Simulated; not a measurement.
Compare A (`FCC1=CC1`) with its isomer B (`C=C1CC1F`).

Computed with an electronic-structure code on PBE0-D4/def2-TZVP structures; ΔE is electronic, products minus reactants. CBS: MP2 limit from def2 TZ/QZ plus the TZ coupled-cluster correction, frozen cores. Functionals use def2-TZVPP. One conformer a species, not always the lowest.

Q: Which is lower in electronic energy at CCSD(T)/CBS, and by how much? (Best estimate.)

A: Computed: B, by 11.7 kcal/mol.

Q: Give E(B) − E(A) in kcal/mol with CCSD(T)/def2-SVP, r2SCAN-D4, BLYP-D4, ωB97M-V, PBE-D4, HF/def2-TZVPP, PBE0-D4. (An estimate is asked.)

A: The calculation gave: CCSD(T)/def2-SVP -12.0, r2SCAN-D4 -13.3, BLYP-D4 -12.9, ωB97M-V -12.4, PBE-D4 -12.9, HF/def2-TZVPP -11.8, PBE0-D4 -12.7. None reverses the order clearly.

Q: Does the order hold for the free energy at 298.15 K (harmonic terms from PBE0-D4)? (Best estimate.)

A: The calculation gave: Yes: G(B) − G(A) = -11.3 kcal/mol, for one conformer each.

Largest T1 diagnostic: 0.011.

Leaving LDA and LC-ωPBE aside and taking each functional with its dispersion term where it has one, the values, not all of them listed here, spread over 1.5 kcal/mol, from r2SCAN-D4 to PBE-QIDH. LDA lies −1.3 kcal/mol from PBE without D4.

Wall-clock times of runs on species here (10 atoms): BLYP-D4/def2-TZVPP single point (2 runs), 2.2 to 3.5 s each; PBE0-D4/def2-TZVP vibrational analysis (2 runs), 2.4 to 4.7 min each. They ran on 2 threads of Arm Neoverse V2 or Intel Xeon Platinum 8259CL. The hosts were shared, and the program was a development build.
